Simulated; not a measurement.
Born–Oppenheimer molecular dynamics of ClH₄NSi (7 atoms, charge 0, multiplicity 1). It starts from a rough guess of a transition structure, not a stationary point.

Level of theory: UKS PBE0-D4/6-31G* in the program.

```yaml
ensemble: NVE (velocity Verlet)
time_step: 0.5 fs
steps_asked: 150
starting_velocities_drawn_for: 1000 K
seed: 441522
```

First frame:

```xyz
7
Properties=species:S:1:pos:R:3
Si -0.109 0.219 0.723
Cl 1.657 -1.224 -0.273
N -0.689 0.116 -0.837
H 0.366 -0.576 -1.274
H 0.668 1.294 1.329
H -0.727 -0.625 1.736
H -1.165 0.796 -1.404
```

Question: What does the run give?

Answer: The run went to its last step.

| Item | Value |
| --- | --- |
| steps done | 150 |
| time covered | 75 fs |
| mean temperature over the second half | 2575 K |
| spread of the potential energy over the second half | 63.6 meV per atom |
| mean potential energy of the second half above the start | -145.9 meV per atom |

The conserved energy stayed within 3.3 meV per atom of its start (net change 0.08 meV per atom), so there is no drift, though single steps change it by up to 24 meV in the whole system, a sign of fast motions only just resolved. The kinetic energy rose, since the run started high on the potential surface and went downhill. A run of 0.075 ps of so small a system gives no equilibrium averages. The orbitals were unrestricted but ended closed-shell.

Question: What happens to the structure?

Answer: The planned step would form Cl2–H4 and break Si1–Cl2, N3–H4. These pairs go: Cl2–H4 1.76 → 4.36 Å, Si1–Cl2 2.49 → 2.43 Å, N3–H4 1.33 → 0.92 Å. In the last frame they stand as before the step (other bonds may differ from the relaxed reactants and products). It ends as one piece, ClH4NSi. Pairs count as bonded within 1.25 times the sum of covalent radii (0.12 Å more for H–H). Another seed would give other details.

Question: How do temperature and energy run in time?

Answer: 
```csv
time (fs),T (K),potential energy less start (eV),conserved less start (meV/atom)
0,1000,0.000,0.00
6,1712,-0.452,1.19
12,2685,-1.088,0.14
18,4073,-2.007,-3.02
24,3461,-1.600,-1.34
30,2181,-0.763,0.00
36,3106,-1.356,0.66
42,2404,-0.907,0.05
48,3673,-1.735,-1.04
54,3303,-1.500,-1.66
60,1478,-0.308,0.10
66,2783,-1.166,-1.97
72,1749,-0.486,-0.23
```

Run time: 8.4 min on 1 thread of Arm Neoverse V2, on a shared host, peak memory 0.15 GiB.
